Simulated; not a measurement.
The structure below was handed to an optimiser as a first guess. C2H2, start arrangement: twisted.

```xyz
4

C     -0.2514    -0.2514    -0.7600
C     -0.2514    -0.2514     0.7600
H      0.7544    -0.2514    -1.1238
H     -0.2514     0.7544     1.1238
```
Charge 0, spin multiplicity 1.

Problem. Does this structure survive relaxation with frozen-core CCSD(T)/def2-TZVP, restricted as run, and what comes out?

Solution. After 8 energy evaluations the energy has fallen by 332.9 kJ/mol and the network of the start is kept, and the end is a linear chain H–C–C–H, SMILES C#C. The end point (D∞h): minimum.

Final geometry:
```xyz
4

C      0.2058    -0.2057    -0.5303
C     -0.2057     0.2058     0.5303
H      0.5688    -0.5687    -1.4649
H     -0.5687     0.5688     1.4649
```

Bonds are judged by distance (1.2 times the sum of covalent radii, 1.32 for bridging hydrogen, 1.5 where pieces are held stiffly; atoms across a flat four-ring of two O, N, S or halogen bridges, and doubly bridged s-block atoms, are not joined).
